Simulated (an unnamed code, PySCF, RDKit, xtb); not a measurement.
Dimer: H2O (SMILES O) (first 3 atoms) with CH4 (SMILES C); geometry from B3LYP-D3(BJ)/def2-TZVP.
(charge 0, multiplicity 1):
```
atom    x (Å)    y (Å)    z (Å)
----  -------  -------  -------
O     -0.1179   0.4764  -0.5500
H      0.7118   0.0254  -0.3627
H     -0.4437   0.7588   0.3109
C     -0.0116  -0.1130   2.8901
H      0.9966   0.2010   2.6212
H     -0.6751   0.7519   2.8904
H     -0.3723  -0.8541   2.1780
H      0.0028  -0.5489   3.8877
```

| level | interaction energy (meV) | minus MP2/CBS(aug-cc-pVTZ, aug-cc-pVQZ) + ΔCCSD(T)/aug-cc-pVTZ | cost |
|---|---|---|---|
| MMFF94 | -6.1 | 26.9 | - |
| GFN1-xTB | -29.8 | 3.2 | - |
| HF/6-31G* | 15.6 | 48.6 | - |
| HF/6-31G* (no counterpoise) | -10.4 | 22.6 | - |
| HF/aug-cc-pVDZ | 16.9 | 49.9 | - |
| HF/aug-cc-pVQZ | 15.5 | 48.5 | - |
| PBE-D3(BJ)/def2-TZVPPD | -43.2 | -10.2 | ×1 |
| PBE-D4/def2-TZVPPD | -37.5 | -4.5 | ×1 |
| B3LYP/6-31G* (no counterpoise) | -38.9 | -6.0 | - |
| PBE0-D3(BJ)/def2-TZVPPD | -38.1 | -5.1 | ×1 |
| B2PLYP-D4/def2-TZVPPD | -21.9 | 11.1 | ×2 |
| MP2/aug-cc-pVDZ | -15.9 | 17.1 | - |
| CCSD(T)/aug-cc-pVDZ | -19.1 | 13.8 | ×4 |
| MP2/CBS(aug-cc-pVTZ, aug-cc-pVQZ) + ΔCCSD(T)/aug-cc-pVTZ | -33.0 | 0.0 | ×400* |

 The comparison column counts from a level with limits of its own.

The rows run from -43.2 (PBE-D3(BJ)/def2-TZVPPD) to 16.9 meV (HF/aug-cc-pVDZ).

Interaction energies are E(AB) − E(A) − E(B) at the monomers' geometry in the complex; basis-set methods are counterpoise corrected. Rows marked so take none.

Frozen-core correlation. CBS(a, b) extrapolates the correlation energy as X⁻³ and adds the Hartree–Fock energy of set b. Rows in 6-31G* carry no dispersion term and start afresh at each structure (6-31G* with six Cartesian d functions).

Codes used: unnamed code; PySCF for 6-31G* rows, the dispersion terms; RDKit for the force fields; xtb for the GFN methods.

Costs are rough ratios of core time to PBE/def2-TZVPPD (about 2.5 s over the structures, on one shared machine); a dash marks a level with no comparable run of its own. A star marks coupled-cluster runs past 200 virtual orbitals, where the program's memory plan changes under this machine's limit, so their costs aren't comparable with smaller runs.
